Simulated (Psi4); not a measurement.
**C4H5N (3-butenenitrile): MP2/def2-SVP**

Aim: the vertical ionisation energy of C4H5N (3-butenenitrile) at MP2/def2-SVP, from 2 runs. 

The results are computed with Psi4 1.11.

2 further runs of the same task are left out: 2 set aside as unsound or not needed.

## (1) The system as given

C4H5N has 10 atoms, charge 0, and is taken as a singlet. As SMILES, `C=CCC#N`. Geometry: relaxed at PBE0-D4/def2-TZVP. This is one conformer, not always the lowest.

Bond lengths: C1–C2 1.322 Å, C2–C3 1.502 Å, C3–C4 1.453 Å, C4–N5 1.149 Å, C1–H6 1.085 Å, C1–H7 1.083 Å, C2–H8 1.086 Å, C3–H9 1.096 Å, C3–H10 1.096 Å. Some angles: C1–C2–C3 125.6°, C2–C3–C4 113.9°, C3–C4–N5 179.2°, C1–C2–H8 120.3°, C3–C2–H8 114.1°, C2–C1–H6 121.8°, C2–C1–H7 120.8°, C2–C3–H9 110.1°, C2–C3–H10 110.1°, C4–C3–H9 108.3°.

## (2) The energy at MP2/def2-SVP

The input, c4h5n.xyz:

```xyz
10
C4H5N
C     -1.129800    -0.688300    -0.726400
C     -0.331500    -0.736700     0.326700
C      0.719500     0.278700     0.674500
C      0.811600     1.377200    -0.272100
N      0.873900     2.238900    -1.029700
H     -1.078900     0.123300    -1.444900
H     -1.863000    -1.465500    -0.902800
H     -0.403000    -1.561200     1.030500
H      0.524400     0.697000     1.668600
H      1.702000    -0.202800     0.738800
```

The input, run_ase.py:

```python
import numpy as np
from ase.calculators.psi4 import Psi4
from ase.io import read

atoms = read('c4h5n.xyz')
calc = Psi4(atoms=atoms, method='mp2', basis='def2-SVP', memory='1600MB', num_threads=1, charge=0, multiplicity=1, label='calc')
calc.psi4.set_options({'puream': True, 'e_convergence': 1e-09, 'd_convergence': 1e-08, 'scf_type': 'pk', 'num_frozen_docc': 5, 'mp2_type': 'conv'})
atoms.calc = calc

print(f'energy: {atoms.get_potential_energy():.6f} eV')
```

Launch:

```bash
$ python run_ase.py
```

calc.dat:

```text
[...]
  Running in c1 symmetry.
[...]
  Nuclear repulsion =  143.411191678267613
[...]
  Multiplicity = 1
[...]
  Nalpha       = 18
  Nbeta        = 18
[...]
    Number of basis functions: 95
[...]
   @RHF iter   1:  -208.51510036724846   -9.37344e-01   4.72321e-03 ADIIS/DIIS
[...]
   @RHF iter  14:  -208.64433285204717   -4.06430e-12   3.93136e-09 DIIS
[...]
    Orbital Energies [Eh]
    ---------------------
    Doubly Occupied:
       1A    -15.572835     2A    -11.292996     3A    -11.280516
       4A    -11.263024     5A    -11.247588     6A     -1.214500
       7A     -1.101894     8A     -0.987113     9A     -0.801393
      10A     -0.697377    11A     -0.659509    12A     -0.641125
      13A     -0.594643    14A     -0.555568    15A     -0.528046
      16A     -0.468014    17A     -0.467803    18A     -0.389315
[...]
  @RHF Final Energy:  -208.64433285204717
   => Energetics <=
    Nuclear Repulsion Energy =            143.4111916782676133
    One-Electron Energy =                -564.5845322733073317
    Two-Electron Energy =                 212.5290077429925191
    Total Energy =                       -208.6443328520471709
[...]
 Multipole Moments:
 ------------------------------------------------------------------------------------
     Multipole            Electronic (a.u.)      Nuclear  (a.u.)        Total (a.u.)
 ------------------------------------------------------------------------------------
 L = 1.  Multiply by 2.5417464519 to convert [e a0] to [Debye]
 Dipole X            :          1.7494038           -1.8859155           -0.1365117
 Dipole Y            :          3.2920140           -4.4796269           -1.1876129
 Dipole Z            :         -0.9752913            1.9534815            0.9781903
 Magnitude           :                                                    1.5446411
[...]
	SCS-MP2 Total Energy (a.u.)        :  -209.31544254372477
	SOS-MP2 Total Energy (a.u.)        :  -209.31071142199892
	SCSN-MP2 Total Energy (a.u.)       :  -208.93996539394010
[...]
	SOS-PI-MP2 Total Energy (a.u.)     :  -209.36197131199521
[...]
	MP2 Total Energy (a.u.)            :  -209.32490478717648
[...]
```

Standard output:

```text
energy: -5696.020789 eV
```

It took 5.7 s on 1 thread of AMD EPYC 9R14 (Zen 4), shared host; peak memory 0.54 GiB.

## (3) The doublet cation

The input, run.py:

```python
import psi4

psi4.set_memory('1600 MB')
psi4.set_num_threads(1)
psi4.set_output_file('output.dat', False)

molecule = psi4.geometry("""
1 2
C     -1.129800    -0.688300    -0.726400
C     -0.331500    -0.736700     0.326700
C      0.719500     0.278700     0.674500
C      0.811600     1.377200    -0.272100
N      0.873900     2.238900    -1.029700
H     -1.078900     0.123300    -1.444900
H     -1.863000    -1.465500    -0.902800
H     -0.403000    -1.561200     1.030500
H      0.524400     0.697000     1.668600
H      1.702000    -0.202800     0.738800
symmetry c1
""")

psi4.set_options({
    'basis': 'def2-SVP',
    'reference': 'uhf',
    'puream': True,
    'e_convergence': 1e-09,
    'd_convergence': 1e-08,
    'scf_type': 'pk',
    'num_frozen_docc': 5,
    'mp2_type': 'conv',
    'maxiter': 100,
})

E = psi4.energy("mp2", molecule=molecule)
print(f'mp2 energy: {E:.10f} Eh')
```

Launch:

```bash
$ python run.py
```

output.dat:

```text
[...]
  Running in c1 symmetry.
[...]
  Nuclear repulsion =  143.411191678267613
[...]
  Multiplicity = 2
[...]
  Nalpha       = 18
  Nbeta        = 17
[...]
    Number of basis functions: 95
[...]
   @UHF iter   1:  -208.15981365418213   -5.82058e-01   4.51672e-03 ADIIS/DIIS
[...]
   @UHF iter  22:  -208.30731954126983   -6.87805e-12   8.77641e-09 DIIS
[...]
   @S^2 Observed:                7.553970590E-01
[...]
    Orbital Energies [Eh]
    ---------------------
    Alpha Occupied:
       1A    -15.755626     2A    -11.592750     3A    -11.575553
       4A    -11.512006     5A    -11.455153     6A     -1.422852
       7A     -1.382318     8A     -1.249706     9A     -1.077772
      10A     -0.965455    11A     -0.930845    12A     -0.870209
      13A     -0.854954    14A     -0.804389    15A     -0.733774
      16A     -0.723811    17A     -0.648636    18A     -0.641022
    Alpha Virtual:
      19A     -0.159783    20A     -0.033920    21A      0.011627
      22A      0.014209    23A      0.020005    24A      0.023487
      25A      0.072282    26A      0.092108    27A      0.129079
[...]
  @UHF Final Energy:  -208.30731954126983
   => Energetics <=
    Nuclear Repulsion Energy =            143.4111916782676133
    One-Electron Energy =                -555.9524808672038034
    Two-Electron Energy =                 204.2339696476663278
    Total Energy =                       -208.3073195412698340
  UHF NO Occupations:
  HONO-2 :   16  A 1.9994061
  HONO-1 :   17  A 1.9990280
[...]
 Multipole Moments:
 ------------------------------------------------------------------------------------
     Multipole            Electronic (a.u.)      Nuclear  (a.u.)        Total (a.u.)
 ------------------------------------------------------------------------------------
 L = 1.  Multiply by 2.5417464519 to convert [e a0] to [Debye]
 Dipole X            :          0.5125156           -1.8859155           -1.3733999
 Dipole Y            :          1.6075657           -4.4796269           -2.8720612
 Dipole Z            :         -0.9082785            1.9534815            1.0452030
 Magnitude           :                                                    3.3507330
[...]
	SCS-MP2 Total Energy (a.u.)        :  -208.93004317022073
	SOS-MP2 Total Energy (a.u.)        :  -208.87867181545013
	SCSN-MP2 Total Energy (a.u.)       :  -208.57856029445861
[...]
	SOS-PI-MP2 Total Energy (a.u.)     :  -208.97389719448017
[...]
	MP2 Total Energy (a.u.)            :  -208.93756050073188
[...]
```

On the terminal:

```text
mp2 energy: -208.9375605007 Eh
```

It took 7.5 s on 1 thread of AMD EPYC 9R14 (Zen 4), shared host; peak memory 0.53 GiB.

## (4) Outcome

Level: MP2/def2-SVP, 5 core orbitals frozen.

```
                                                                  quantity          value
                                               singlet C4H5N: total energy  -209.32490 Eh
                        singlet C4H5N: HOMO energy (Hartree–Fock orbitals)      -10.59 eV
                        singlet C4H5N: LUMO energy (Hartree–Fock orbitals)        4.14 eV
                      singlet C4H5N: HOMO–LUMO gap (Hartree–Fock orbitals)       14.73 eV
                singlet C4H5N: correlation energy (5 core orbitals frozen)     -680.6 mEh
                                              doublet cation: total energy  -208.93756 Eh
doublet cation: HOMO energy (Hartree–Fock orbitals) (highest over α and β)      -17.44 eV
 doublet cation: LUMO energy (Hartree–Fock orbitals) (lowest over α and β)       -7.82 eV
               doublet cation: correlation energy (5 core orbitals frozen)     -630.2 mEh
                         doublet cation: ⟨S²⟩ of the reference determinant          0.755
                        vertical ionisation energy (to the doublet cation)      10.540 eV
```

What this shows: The vertical ionisation energy comes to 10.54 eV (1017 kJ/mol).
